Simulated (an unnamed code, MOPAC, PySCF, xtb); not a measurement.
Complex: HF (SMILES F) (first 2 atoms) with HF (SMILES F); geometry from B3LYP-D3(BJ)/def2-TZVP.
(charge 0, multiplicity 1):
```xyz
4

F     -0.0019    -0.0457     0.2412
H     -0.5306    -0.7020    -0.1468
F     -0.1421    -0.3361     2.9375
H      0.0030    -0.1143     2.0442
```

Monomers are frozen at their geometry in the pair; levels with a basis set take the counterpoise correction. Rows marked so take none.

Frozen-core correlation. CBS(a, b) extrapolates the correlation energy as X⁻³ and adds the Hartree–Fock energy of set b. Rows in 6-31G* carry no dispersion term and start afresh at each structure (6-31G* with six Cartesian d functions). MP2/6-31G* freezes PySCF's default core. The state reached by PM3, PM7 isn't checked; PM7 holds dispersion and hydrogen-bond terms.

Programs: unnamed code; MOPAC for PM3, PM7 (differences of heats of formation); PySCF for 6-31G* rows, the dispersion terms; xtb for the GFN methods. Each number belongs to the level named beside it.

```csv
level,interaction energy (meV)
PM3,-230.8
PM7,275.2
GFN2-xTB,-206.9
BLYP-D3(BJ)/def2-TZVPPD,-190.5
BLYP-D4/def2-TZVPPD,-189.4
BHLYP-D3(BJ)/def2-TZVPPD,-229.6
MP2/6-31G* (no counterpoise),___
"MP2/CBS(aug-cc-pVTZ, aug-cc-pVQZ)",___
"CCSD(T)/CBS(aug-cc-pVTZ, aug-cc-pVQZ)",-203.8
```

**Question.** Some entries are withheld; supply them.

**Answer.** 
- MP2/6-31G* (no counterpoise), interaction energy (meV): -324.5
- MP2/CBS(aug-cc-pVTZ, aug-cc-pVQZ), interaction energy (meV): -197.5
